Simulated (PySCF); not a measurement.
C₆H₁₀.
Structure used (GFN2-xTB), in Å, numbered top down from 1:
```
atom  x, y, z in Å
C1     2.127   -0.051   -0.048
C2     0.873   -0.221    0.809
C3    -0.362    0.008    0.013
C4    -1.172    1.241   -0.251
C5    -1.825   -0.008    0.256
C6    -1.235   -0.921   -0.774
H7     2.168    0.954   -0.460
H8     2.119   -0.760   -0.872
H9     3.022   -0.219    0.547
H10    0.901    0.487    1.642
H11    0.852   -1.233    1.226
H12   -1.356    1.552   -1.274
H13   -1.061    2.068    0.439
H14   -2.457   -0.192    1.098
H15   -1.179   -1.977   -0.538
H16   -1.424   -0.720   -1.823
```

Level of theory: TDDFT CAM-B3LYP/def2-SVPD, vertical, gas phase, core orbitals frozen in the response in PySCF.

Transition dipole moments from the ground state, in atomic units and in the frame of the coordinates above (overall signs are arbitrary), for the states with f of 0.002 or more among the lowest 8:

| state | E (eV) | μx | μy | μz |
| --- | --- | --- | --- | --- |
| S1 | 6.869 | 0.134 | -0.087 | 0.341 |
| S2 | 7.222 | -0.410 | 0.074 | -0.259 |
| S4 | 7.644 | -0.411 | -0.053 | 0.271 |
| S5 | 8.340 | 0.615 | -0.043 | 0.101 |
| S6 | 8.397 | 0.009 | 0.198 | 0.049 |
| S7 | 8.477 | -0.004 | -0.061 | 0.258 |
| S8 | 8.598 | 0.008 | 0.332 | 0.078 |

Question: What oscillator strength does each state have?

Answer: f = (2/3) ΔE |μ|² with ΔE in hartree (27.2114 eV).

```
state  |μ|² (au)  |μ| (D)      f
   S1      0.142     0.96  0.024
   S2      0.240     1.25  0.043
   S4      0.245     1.26  0.046
   S5      0.390     1.59  0.080
   S6      0.042     0.52  0.009
   S7      0.070     0.67  0.015
   S8      0.116     0.87  0.024
```

Question: What is the point group, and which symmetry does each of these states have?

Answer: Cs. Polarised normal to the mirror plane, so A″: S6 and S8. Polarised in the mirror plane, so A′: S1, S2, S4, S5 and S7.

Question: What angle do the transition dipoles of S1 and S8 make?

Answer: |cos θ| = |μa·μb| / (|μa| |μb|) = 0.01, so θ ≈ 90° (taken between 0 and 90°, since the signs are arbitrary).

Question: What peak molar absorption coefficient would the strongest computed level give as a lone Gaussian band 0.3 eV wide at half height?

Answer: ε(max) = 2.175×10⁸ f / FWHM, with the width in cm⁻¹. S5: 2.175×10⁸ × 0.0796 / 2420 ≈ 7200 L mol⁻¹ cm⁻¹.

One conformer stands for the species.

Without π bonds the low states may be Rydberg-like; a valence basis with one diffuse set may place them up to an eV too high.

Time and hardware: the TDDFT CAM-B3LYP/def2-SVPD run behind this (16 atoms in its input) took 48 s of wall time on one thread (processor not recorded).
